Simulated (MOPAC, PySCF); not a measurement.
C4H6, SMILES `CC#CC`, neutral singlet in the gas phase. 

Cartesian coordinates (Å):
```xyz
10

C     -2.0280     0.3120    -0.1759
C     -0.5923     0.0911    -0.0763
C      0.5923    -0.0911     0.0059
C      2.0280    -0.3120     0.1054
H     -2.5674    -0.2542     0.5868
H     -2.4074     0.0015    -1.1521
H     -2.2741     1.3680    -0.0433
H      2.2560    -1.1010     0.8256
H      2.4485    -0.6087    -0.8582
H      2.5444     0.5944     0.4294
```
Charge 0, multiplicity 1.

All levels are single points at this geometry (B3LYP-D3(BJ)/def2-TZVP); Pople sets use spherical d functions. Orbital energies aren't observables, and empty levels follow the basis.

```
level                            HOMO (eV)  LUMO (eV)  gap (eV)  dipole (D)  vertical IE, Delta-SCF (eV)
-------------------------------  ---------  ---------  --------  ----------  ---------------------------
TPSSh-D3(BJ)/def2-TZVP in PySCF      -6.46       1.19      7.64        0.00                         9.34
B3LYP/3-21G in PySCF                 -6.72       2.04      8.76        0.00                            –
B3LYP/6-311+G** in PySCF             -6.93       0.15      7.08        0.00                            –
B3LYP/6-31G* in PySCF                -6.56       1.94      8.49        0.00                         9.28
BP86/6-31G* in PySCF                 -5.65       1.02      6.68        0.00                            –
M06-2X/6-31G* in PySCF               -8.14       3.11     11.24        0.00                            –
PBE/6-31G* in PySCF                  -5.56       1.12      6.67        0.00                         9.16
SVWN5/6-31G* in PySCF                -5.64       0.98      6.62        0.00                            –
HF/3-21G in PySCF                    -9.83       6.26     16.09        0.00                            –
AM1 in MOPAC                        -10.27       1.89     12.16        0.00                            –
PM3 in MOPAC                        -10.37       1.83     12.20        0.00                            –
PM6 in MOPAC                        -10.14       2.13     12.27        0.00                            –
PM7 in MOPAC                        -10.22       1.95     12.18        0.00                            –
```
